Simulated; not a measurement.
Program: an electronic-structure code.

input.yaml

```yaml
crystal:
  periodic: [false, false, false]
  atoms:
    - { symbol: "N", position_ang: [-0.681552, 0.29205, -0.6656] }
    - { symbol: Al, position_ang: [0.609016, -0.297479, 0.462173] }
    - { symbol: S, position_ang: [1.291681, -2.24304, 1.102025] }
    - { symbol: H, position_ang: [-1.075953, 1.202672, -0.617633] }
    - { symbol: H, position_ang: [-1.266396, -0.388553, -1.110393] }
    - { symbol: H, position_ang: [1.339389, 1.220259, 0.798219] }
magnetization:
  spin_polarized: true
  initial_magnetization: 1
total_charge: -1
basis:
  gaussian: { orbitals: "6-31G*" }
hamiltonian:
  xc: r2scan
md:
  timestep: 0.25
  n_steps: 25
  ensemble: nve_milne
  temperature: 200.0
  initial_velocities: maxwell_boltzmann
  seed: 796867
scf:
  lower_state_search: "off"
```

Run as:

```bash
$ dft run input.yaml --threads 1 --pin off --max-ram 2048MiB --backend cpu --events-out ev --progress --plain --runs-dir out
```

Task: Does this input run?

Result: The input was rejected before any iteration.

```
Error: a molecule whose nuclei and cores have a total charge of 39 cannot have a net charge of -1 together with 1 unpaired electrons
```

Run time: the r2SCAN/6-31G* dynamics run behind this (6 atoms in its input) lasted 0.01 s of wall time on one thread of Arm Neoverse V1. The host was shared, so the time is rough. The program was a development build.
